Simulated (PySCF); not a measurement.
# N2H3 (hydrazinyl radical): FCI/STO-3G

What is the energy change on altering one bond length of N2H3 (hydrazinyl radical) at FCI/STO-3G? The job is set up through a Python script.

Program for the calculation: PySCF 2.14.0.

6 further runs of the same task are left out: 6 set aside as unsound or not needed.

## Step 1: Starting point

N2H3: 5 atoms, total charge 0, spin state doublet. As SMILES, `[NH]N`. Geometry: relaxed at GFN2-xTB. This is one conformer, not always the lowest.

Bond lengths: N1–N2 1.335 Å, N1–H3 1.020 Å, N2–H4 1.011 Å, N2–H5 1.017 Å. Angles: N1–N2–H4 112.8°, N1–N2–H5 121.7°, N2–N1–H3 109.8°, H4–N2–H5 116.1°.

## Step 2: A single-point energy at FCI/STO-3G

start.xyz

```xyz
5

N     -0.174970    -0.805480     0.447260
N     -0.126270     0.251970    -0.365880
H      0.751750    -0.989150     0.831090
H     -1.043070     0.577800    -0.638700
H      0.592550     0.964850    -0.273770
```

job.py

```python
from pyscf import gto, scf, mcscf

molecule = gto.Mole()
molecule.atom = 'start.xyz'
molecule.verbose = 4
molecule.max_memory = 1860
molecule.charge = 0
molecule.spin = 1
molecule.basis = 'sto-3g'
molecule.build()

mf = scf.ROHF(molecule)
mf.conv_tol = 1e-10
mf.kernel()
if not mf.converged:
    mf = mf.newton().run(mf.mo_coeff, mf.mo_occ)

cas = mcscf.CASCI(mf, mf.mo_coeff.shape[-1] - 2, (molecule.nelec[0] - 2, molecule.nelec[1] - 2))  # full CI above the frozen core
cas.fix_spin_(ss=0.75)
cas.kernel()
e_tot = cas.e_tot
print('Final energy', e_tot)
```

On the command line:

```console
$ OMP_NUM_THREADS=1 python job.py
```

Output:

```text
PySCF version 2.14.0

[INPUT] num. atoms = 5
[INPUT] num. electrons = 17
[INPUT] charge = 0
[INPUT] spin (= nelec alpha-beta = 2S) = 1
[INPUT] symmetry False subgroup None
[INPUT] Mole.unit = angstrom
[INPUT] Symbol           X                Y                Z      unit          X                Y                Z       unit  Magmom
[INPUT]  1 N     -0.174970000000  -0.805480000000   0.447260000000 AA   -0.330645380015  -1.522136598815   0.845198906473 Bohr   0.0
[INPUT]  2 N     -0.126270000000   0.251970000000  -0.365880000000 AA   -0.238615717749   0.476154291607  -0.691412994456 Bohr   0.0
[INPUT]  3 H      0.751750000000  -0.989150000000   0.831090000000 AA    1.420601614142  -1.869222596114   1.570532484865 Bohr   0.0
[INPUT]  4 H     -1.043070000000   0.577800000000  -0.638700000000 AA   -1.971116628750   1.091883754774  -1.206968075760 Bohr   0.0
[INPUT]  5 H      0.592550000000   0.964850000000  -0.273770000000 AA    1.119757215111   1.823302251287  -0.517350321122 Bohr   0.0

nuclear repulsion = 36.7009277596312
number of shells = 9
number of NR pGTOs = 39
number of NR cGTOs = 13
basis = sto-3g
ecp = {}

******** <class 'pyscf.scf.rohf.ROHF'> ********
method = ROHF
initial guess = minao
damping factor = 0
level_shift factor = 0
DIIS = <class 'pyscf.scf.diis.CDIIS'>
diis_start_cycle = 1
diis_space = 8
diis_damp = 0
SCF conv_tol = 1e-10
SCF conv_tol_grad = None
SCF max_cycles = 50
direct_scf = True
direct_scf_tol = 1e-13
num. doubly occ = 8  num. singly occ = 1
Set gradient conv threshold to 1e-05
init E= -109.266505092404
  HOMO = -0.00939747961192849  LUMO = 0.459790938137496  gap/eV = 12.76727
cycle= 1 E= -109.091730646962  delta_E= 0.175  |g|= 0.266  |ddm|= 2.02
  HOMO = 0.0852655990767119  LUMO = 0.546490852601798  gap/eV = 12.55058
cycle= 2 E= -109.130851319241  delta_E= -0.0391  |g|= 0.144  |ddm|= 0.412
  HOMO = 0.0349187395442998  LUMO = 0.583808888604433  gap/eV = 14.93606
cycle= 3 E= -109.137381860071  delta_E= -0.00653  |g|= 0.0425  |ddm|= 0.119
  HOMO = 0.0226518778505025  LUMO = 0.584519063376315  gap/eV = 15.28918
cycle= 4 E= -109.139728790986  delta_E= -0.00235  |g|= 0.0261  |ddm|= 0.0967
  HOMO = 0.0154738836169551  LUMO = 0.590549341930691  gap/eV = 15.64860
cycle= 5 E= -109.140279208199  delta_E= -0.00055  |g|= 0.003  |ddm|= 0.0647
  HOMO = 0.0147479906288134  LUMO = 0.589694206539516  gap/eV = 15.64508
cycle= 6 E= -109.140285006156  delta_E= -5.8e-06  |g|= 0.000667  |ddm|= 0.00585
  HOMO = 0.0149755819442164  LUMO = 0.589859624511303  gap/eV = 15.64339
cycle= 7 E= -109.140286337125  delta_E= -1.33e-06  |g|= 0.000225  |ddm|= 0.00382
  HOMO = 0.0148938860593989  LUMO = 0.589831813322406  gap/eV = 15.64486
cycle= 8 E= -109.140286532156  delta_E= -1.95e-07  |g|= 7.63e-05  |ddm|= 0.00124
  HOMO = 0.0149089877346457  LUMO = 0.589840806208356  gap/eV = 15.64469
cycle= 9 E= -109.140286565104  delta_E= -3.29e-08  |g|= 1.34e-05  |ddm|= 0.00072
  HOMO = 0.0149068151150212  LUMO = 0.589842078862112  gap/eV = 15.64479
cycle= 10 E= -109.140286565566  delta_E= -4.62e-10  |g|= 2.67e-06  |ddm|= 7.79e-05
  HOMO = 0.0149074714290683  LUMO = 0.589842153525638  gap/eV = 15.64477
cycle= 11 E= -109.140286565575  delta_E= -9.27e-12  |g|= 6.47e-07  |ddm|= 1.15e-05
  HOMO = 0.014907248155539  LUMO = 0.589842135888452  gap/eV = 15.64478
Extra cycle  E= -109.140286565576  delta_E= -6.82e-13  |g|= 4.87e-07  |ddm|= 1.68e-06
converged SCF energy = -109.140286565576

******** <class 'pyscf.mcscf.casci.CASCI'> ********
CAS (7e+6e, 11o), ncore = 2, nvir = 0
natorb = False
canonicalization = True
sorting_mo_energy = False
******** <class 'pyscf.fci.addons.SpinPenaltyFCISolver'> ********
max. cycles = 200
conv_tol = 1e-08
davidson only = True
linear dependence = 1e-12
level shift = 0.001
max iter space = 12
nroots = 1
pspace_size = 400
spin = None
Density matrix diagonal elements [1.98900887 1.98323943 1.97750605 1.97124786 1.97651585 1.9799447
 1.01867616 0.02669872 0.02575527 0.02710496 0.02430213]
CASCI converged
CASCI E = -109.247793331637  E(CI) = -43.2482195146450  S^2 = 0.7500000
Final energy -109.2477933316367
```

Run time: 2.8 s. Hardware: 1 thread of Arm Neoverse V2, shared host; peak memory 0.14 GiB.

## Step 3: The distorted shape

job.py

```python
from pyscf import gto, scf, mcscf

mol = gto.M(
    atom='''
N        0.558464      -1.066142       0.665514
N        0.607164      -0.008692      -0.147626
H        1.485184      -1.249812       1.049344
H       -1.043070       0.577800      -0.638700
H        1.325984       0.704188      -0.055516
''',
    max_memory=1860,
    basis='sto-3g',
    spin=1,
    verbose=3,
    charge=0,
)

myscf = scf.ROHF(mol)
myscf.conv_tol = 1e-10
myscf.kernel()
if not myscf.converged:
    myscf = myscf.newton().run(myscf.mo_coeff, myscf.mo_occ)

cas = mcscf.CASCI(myscf, myscf.mo_coeff.shape[-1] - 2, (mol.nelec[0] - 2, mol.nelec[1] - 2))  # full CI above the frozen core
cas.fix_spin_(ss=0.75)
cas.kernel()
energy = cas.e_tot
print(f'total energy: {energy:.8f} hartree')
```

On the command line:

```console
$ OMP_NUM_THREADS=1 python job.py
```

Output:

```text
converged SCF energy = -108.91246381183
CASCI E = -109.143835695576  E(CI) = -41.5026777520779  S^2 = 0.7500000
total energy: -109.14383570 hartree
```

Wall time 5.1 s (1 thread of Arm Neoverse V2, shared host); peak memory 0.15 GiB.

## Step 4: Outcome

Level: FCI/STO-3G, 2 core orbitals frozen.

| quantity | value |
| --- | --- |
| first shape: total energy | -109.24779 Eh |
| first shape: dipole moment (Hartree–Fock density) | 2.13 D |
| first shape: correlation energy (2 core orbitals frozen) | -107.5 mEh |
| distorted shape: total energy | -109.14384 Eh |
| distorted shape: dipole moment (Hartree–Fock density) | 2.36 D |
| distorted shape: correlation energy (2 core orbitals frozen) | -231.4 mEh |
| energy change with the N2–H4 bond stretched from 1.011 to 1.819 Å | 2.829 eV |

What this shows: With the N2–H4 bond stretched from 1.011 to 1.819 Å the energy rises by 2.83 eV (273 kJ/mol). The first shape isn't relaxed at this level, so the change isn't measured from a minimum. The minimal basis adds a large error of its own.
